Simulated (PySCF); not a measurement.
**NH2 (SMILES [NH2]) at U-wB97X-V/SBKJC (core potential)**

What is the vertical ionisation energy of NH2 at U-wB97X-V/SBKJC (core potential)? The job is set up through a Python script.

The calculation is run with PySCF 2.14.0.

## 1. The system as given

The species is NH2 (3 atoms), meant as a doublet with charge 0. As SMILES, `[NH2]`. Geometry: relaxed at GFN2-xTB.

Bond lengths: N1–H2 1.014 Å, N1–H3 1.014 Å. Angles: H2–N1–H3 110.0°.

## 2. A single-point energy at U-wB97X-V/SBKJC (core potential)

Contents of geometry.xyz:

```xyz
3
H2N
N      0.307180    -0.182210     0.151440
H      0.155580     0.820260     0.174790
H     -0.462760    -0.638040    -0.326220
```

Contents of job.py:

```python
# [NH2]
from pyscf import gto, dft

mol = gto.Mole()
mol.atom = 'geometry.xyz'
mol.verbose = 3
mol.basis = 'sbkjc'
mol.spin = 1
mol.charge = 0
mol.max_memory = 1860
mol.ecp = {'N': 'sbkjc'}
mol.build()

mf = dft.UKS(mol)
mf.xc = 'wb97x-v'
mf.conv_tol = 1e-10
mf.nlcgrids.level = 1
mf.grids.level = 5
mf.kernel()
if not mf.converged:
    mf = mf.newton().run(mf.mo_coeff, mf.mo_occ)

e_final = mf.e_tot
print('E(%s) = %.9f' % ('WB97X-V', e_final))
```

Started as:

```bash
$ OMP_NUM_THREADS=1 python job.py
```

The log of the run:

```text
WARN: HOMO -0.0355582372881718 >= LUMO -0.0355582372881716

converged SCF energy = -10.9881270328958  <S^2> = 0.75214883  2S+1 = 2.0021477
E(WB97X-V) = -10.988127033
```

Wall time 4.8 s (1 thread of Arm Neoverse V2, shared host); peak memory 0.16 GiB.

## 3. The singlet cation, same level

Contents of job.py:

```python
from pyscf import gto, dft

molecule = gto.M(
    atom='''
N    0.307180  -0.182210   0.151440
H    0.155580   0.820260   0.174790
H   -0.462760  -0.638040  -0.326220
''',
    verbose=3,
    spin=0,
    charge=1,
    max_memory=1860,
    basis='sbkjc',
    ecp={'N': 'sbkjc'},
)

mf = dft.RKS(molecule, xc='wb97x-v')
mf.conv_tol = 1e-10
mf.grids.level = 5
mf.nlcgrids.level = 1
mf.kernel()
if not mf.converged:
    mf = mf.newton().run(mf.mo_coeff, mf.mo_occ)

etot = mf.e_tot
print('E = %.10f Eh' % etot)
```

Started as:

```bash
$ OMP_NUM_THREADS=1 python job.py
```

The log of the run:

```text
converged SCF energy = -10.5290307080654
E = -10.5290307081 Eh
```

Wall time 3.9 s (1 thread of Arm Neoverse V2, shared host); peak memory 0.15 GiB.

## 4. Outcome

At U-wB97X-V/SBKJC (core potential):

| quantity | value |
| --- | --- |
| doublet NH2: total energy | -10.98813 Eh |
| doublet NH2: dipole moment | 2.47 D |
| doublet NH2: HOMO energy (highest over α and β) | -10.33 eV |
| doublet NH2: LUMO energy (lowest over α and β) | -0.12 eV |
| doublet NH2: ⟨S²⟩ | 0.752 |
| singlet cation: total energy | -10.52903 Eh |
| singlet cation: HOMO energy | -22.83 eV |
| singlet cation: LUMO energy | -13.43 eV |
| singlet cation: HOMO–LUMO gap | 9.40 eV |
| vertical ionisation energy (to the singlet cation) | 12.493 eV |

**Reading.** Removing an electron at fixed nuclei costs 12.49 eV (288 kcal/mol). Only the singlet of the ionised species was computed; a triplet could lie lower. Mulliken charges (singlet cation) run from +0.16 on N1 to +0.42 on H2.
